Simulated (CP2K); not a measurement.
# C2HFN+ (SMILES Fc1[cH+]n1): GFN1-xTB, part 2 of 2

CP2K 2026.2. The steps go on from the part before.

**3. The distorted shape at the same level**

File qs.inp:

```
&global
  project_name qs
  run_type ENERGY_FORCE
  print_level MEDIUM
&end

&force_eval
  method Quickstep
  &dft
    charge 1
    multiplicity 1
    &qs
      method XTB
      eps_default 1.0E-10
      &xtb
        gfn_type 1
        check_atomic_charges F
      &end
    &end
    &poisson
      periodic NONE
      poisson_solver ANALYTIC
    &end
    &scf
      scf_guess ATOMIC
      eps_scf 1.0E-07
      max_scf 100
      added_mos 2
      &diagonalization
        algorithm STANDARD
      &end
      &mixing
        method BROYDEN_MIXING
        alpha 0.2
        nbuffer 8
      &end
    &end
    &print
      &moments
        periodic F
        reference COM
        max_moment 1
      &end
      &mo ON
        energies T
        occupation_numbers T
        ndigits 6
        &each
          qs_scf 0
        &end
        add_last NUMERIC
      &end
      &hirshfeld OFF
      &end
    &end
  &end
  &subsys
    &cell
      abc [angstrom] 11.1 13.2 11.9
      periodic NONE
    &end
    &coord
      SCALED T
      F    0.52222432   0.37733333   0.58020924
      C    0.50156261   0.42842280   0.52165101
      C    0.51733604   0.54550606   0.47554958
      N    0.44958108   0.47904318   0.41979076
      H    0.55041892   0.62266667   0.47675294
    &end
  &end
  &print
    &forces ON
    &end
  &end
&end
```

On the command line:

```bash
OMP_NUM_THREADS=1 cp2k.psmp qs.inp > qs.out
```

Standard output:

```text
CP2K| version string:                                       CP2K version 2026.2
 CP2K| Input file name                                                    qs.inp

 GLOBAL| Basis set file name                                           BASIS_SET
 GLOBAL| Potential file name                                           POTENTIAL
 GLOBAL| Coordinate file name                                      __STD_INPUT__
 GLOBAL| Method name                                                        CP2K
 GLOBAL| Project name                                                         qs
 GLOBAL| Run type                                                   ENERGY_FORCE
 GLOBAL| FFT library                                                       FFTW3
 GLOBAL| Diagonalization library                                       ScaLAPACK
 GLOBAL| Global print level                                               MEDIUM
 GLOBAL| Total number of message passing processes                             1
 GLOBAL| Number of threads for this process                                    1
 GLOBAL| CPU model name                                                  UNKNOWN

 CELL| Volume [angstrom^3]:                                          1743.588000
 CELL| Vector a [angstrom]:      11.100     0.000     0.000   |a| =    11.100000
 CELL| Vector b [angstrom]:       0.000    13.200     0.000   |b| =    13.200000
 CELL| Vector c [angstrom]:       0.000     0.000    11.900   |c| =    11.900000
 CELL| Angle (b,c), alpha [degree]:                                    90.000000
 CELL| Angle (a,c), beta  [degree]:                                    90.000000
 CELL| Angle (a,b), gamma [degree]:                                    90.000000
 CELL| Numerically orthorhombic:                                             YES
 CELL| Periodicity                                                          NONE

 GENERATE|  Preliminary Number of Bonds generated:                             0
 GENERATE|  Achieved consistency in connectivity generation.

 xTB| Parameter file                                             xTB1_parameters
 xTB| Basis expansion STO-NG                                                   6
 xTB| Basis expansion STO-NG for Hydrogen                                      4
 xTB| Repulsive pair potential accuracy                               0.1000E-09
 xTB| Repulsive enhancement factor                                      0.000000
 xTB| Halogen interaction potential                                            T
 xTB| Halogen interaction potential cutoff radius                         20.000
 xTB| Nonbonded interactions                                                   F
 xTB| vdW potential type:                                              DFTD3(BJ)
 xTB| D3 Dispersion: Parameter                                         dftd3.dat
 xTB| Huckel constants ks kp kd                        1.850     2.250     2.000
 xTB| Huckel constants ksp k2sh                                  2.080     2.850
 xTB| Mataga-Nishimoto exponent                                            2.000
 xTB| Repulsion potential exponent                                         1.500
 xTB| Coordination number scaling kcn(s) kcn(p) kc     0.006    -0.003    -0.005
 xTB| Electronegativity scaling                                           -0.007
 xTB| Halogen potential scaling kxr kx2                          1.300     0.440
 xTB| SCC mixer:                                                       AUTO
 xTB| tblite accuracy:                                                 1.000E+00
 xTB| tblite SCC mixer damping:                                            0.400
 xTB| tblite SCC mixer iterations:                                           250
 xTB| tblite SCC mixer memory:                                               250
 xTB| tblite SCC mixer solver:                                         GVD
 xTB| tblite SCC mixer omega0:                                         1.000E-02
 xTB| tblite SCC mixer min weight:                                     1.000E+00
 xTB| tblite SCC mixer max weight:                                     1.000E+05
 xTB| tblite SCC mixer weight factor:                                  1.000E-02

 vdW POTENTIAL|                                                   Pair Potential
 vdW POTENTIAL|          DFT-D3 (Version 3.1)
 vdW POTENTIAL|          Potential Form: S. Grimme et al, JCP 132: 154104 (2010)
 vdW POTENTIAL|          BJ Damping: S. Grimme et al, JCC 32: 1456 (2011)
 vdW POTENTIAL|          Cutoff Radius [Bohr]:                             15.00
 vdW POTENTIAL|          s6 Scaling Factor:                               1.0000
 vdW POTENTIAL|          a1 Damping Factor:                               0.6300
 vdW POTENTIAL|          s8 Scaling Factor:                               2.4000
 vdW POTENTIAL|          a2 Damping Factor:                               5.0000
 vdW POTENTIAL|          Cutoff for CN calculation:                   0.1000E-05

 ATOMIC KIND INFORMATION

  1. Atomic kind: F                                     Number of atoms:       1

     Orbital Basis Set                                           Fluorine_STO-6G

       Number of orbital shell sets:                                           2
       Number of orbital shells:                                               2
       Number of primitive Cartesian functions:                               12
       Number of Cartesian basis functions:                                    4
       Number of spherical basis functions:                                    4
       Norm type:                                                              2

[... 116 lines left out ...]
  Step     Update method      Time    Convergence         Total energy    Change
[... 48 lines left out ...]
  *** SCF run converged in    46 steps ***

  Core Hamiltonian energy:                                    -12.64054673021325
  Repulsive potential energy:                                   0.21395787774135
  Electronic energy:                                            0.18613283791442
  DFTB3 3rd order energy:                                       0.00670172659563
  Dispersion energy:                                           -0.00094223016777
  Correction for halogen bonding:                               0.00000000000000

  Total energy:                                               -12.23469651812961

 MULLIKEN POPULATION ANALYSIS

  # Atom   Element   Kind        Atomic population                    Net charge
       1     F          1                 6.880643                      0.119357
       2     C          2                 3.436126                      0.563874
       3     C          2                 3.792689                      0.207311
       4     N          3                 5.082974                     -0.082974
       5     H          4                 0.807568                      0.192432
 # Total charge                          20.000000                      1.000000

 TB_DIPOLE| Dipole type                                             non-periodic
 TB_DIPOLE| Ref. Point [Bohr]      10.48574965      11.26289345      11.37690581
 TB_DIPOLE| Moment [a.u.]           0.44300629       0.70482603       0.29187009
 TB_DIPOLE| Moment [Debye]          1.12600958       1.79148890       0.74185969
 TB_DIPOLE| Derivative [a.u.]       0.00000000       0.00000000       0.00000000

 MO| EIGENVALUES AND OCCUPATION NUMBERS
 MO|
 MO|  Index      Eigenvalue [a.u.]        Eigenvalue [eV]             Occupation
 MO|      1              -1.354794             -36.865816               2.000000
 MO|      2              -1.088880             -29.629942               2.000000
 MO|      3              -1.053521             -28.667770               2.000000
[... 8 lines of this table left out ...]
 MO|     12              -0.590997             -16.081835               0.000000
 MO| Sum:                                                              20.000000
 MO| E(Fermi):           -0.711239 a.u.        -19.353810 eV
 MO| Band gap:            0.112012 a.u.          3.048008 eV

 ENERGY| Total FORCE_EVAL ( QS ) energy [hartree]            -12.234696345025453

 FORCES| Atomic forces [hartree/bohr]
 FORCES|   Atom     x               y               z               |f|
 FORCES|      1  1.63202396E-01 -5.01740142E-01  5.07314509E-01   7.31946858E-01
 FORCES|      2 -1.78594201E-01  6.57299326E-01 -6.11822322E-01   9.15568046E-01
 FORCES|      3 -8.44438576E-03 -1.13747535E-01  4.69834181E-02   1.23358222E-01
 FORCES|      4  2.75132303E-02 -3.88692934E-02  6.14652226E-02   7.77545716E-02
 FORCES|      5 -3.67703954E-03 -2.94235535E-03 -3.94082692E-03   6.14069960E-03
 FORCES| Sum    -9.19403442E-17 -8.32667268E-17 -1.47451495E-17
 FORCES| Total atomic force                                       1.24915148E-16

 MEMORY| Estimated peak process memory [MiB]                                 152

 -------------------------------------------------------------------------------
 ----                             MULTIGRID INFO                            ----
 -------------------------------------------------------------------------------
 total grid count     :          2756              cutoff [a.u.]            1.00

 -------------------------------------------------------------------------------
 -                                                                             -
 -                                T I M I N G                                  -
 -                                                                             -
 -------------------------------------------------------------------------------
 SUBROUTINE                       CALLS  ASD         SELF TIME        TOTAL TIME
                                MAXIMUM       AVERAGE  MAXIMUM  AVERAGE  MAXIMUM
 CP2K                                 1  1.0    0.004    0.004    0.127    0.127
 qs_init_subsys                       1  2.0    0.002    0.002    0.075    0.075
 qs_dispersion_pairpot_init           1  3.0    0.066    0.066    0.066    0.066
 qs_forces                            1  2.0    0.000    0.000    0.047    0.047
 qs_energies                          1  3.0    0.000    0.000    0.047    0.047
 scf_env_do_scf                       1  4.0    0.000    0.000    0.044    0.044
 scf_env_do_scf_inner_loop           46  5.0    0.002    0.002    0.044    0.044
 qs_scf_new_mos                      46  6.0    0.000    0.000    0.034    0.034
 cp_dbcsr_plus_fm_fm_t               48  8.0    0.000    0.000    0.025    0.025
 calculate_dm_sparse                 47  7.0    0.000    0.000    0.025    0.025
 dbcsr_multiply_generic              48  9.0    0.001    0.001    0.019    0.019
 make_m2s                            96 10.0    0.001    0.001    0.010    0.010
 dbcsr_complete_redistribute        144  9.3    0.003    0.003    0.005    0.005
 qs_ks_update_qs_env                 46  6.0    0.000    0.000    0.005    0.005
 eigensolver                         47  7.0    0.002    0.002    0.005    0.005
 -------------------------------------------------------------------------------

 -------------------------------------------------------------------------------
```

Wall time 0.36 s (1 thread of Arm Neoverse V1, shared host).

**4. Summary of results**

What follows sums up all 2 parts.

At GFN1-xTB:

| quantity | value |
| --- | --- |
| first shape: total energy | -12.42235 Eh |
| first shape: HOMO energy | -21.19 eV |
| first shape: LUMO energy | -17.56 eV |
| first shape: HOMO–LUMO gap | 3.63 eV |
| first shape: dispersion energy | -2.48 kJ/mol |
| first shape: largest force on an atom | 1.379 eV/Å |
| distorted shape: total energy | -12.23470 Eh |
| distorted shape: HOMO energy | -19.35 eV |
| distorted shape: LUMO energy | -16.31 eV |
| distorted shape: HOMO–LUMO gap | 3.05 eV |
| distorted shape: dispersion energy | -2.47 kJ/mol |
| distorted shape: largest force on an atom | 47.080 eV/Å |
| energy change with the atoms displaced | 5.106 eV |

**Reading.** With the atoms displaced the energy rises by 5.11 eV (118 kcal/mol). The first shape isn't relaxed at this level, so the change isn't measured from a minimum. The largest force (first shape) is 1.38 eV/Å: the shape isn't a stationary point for this species at this level.
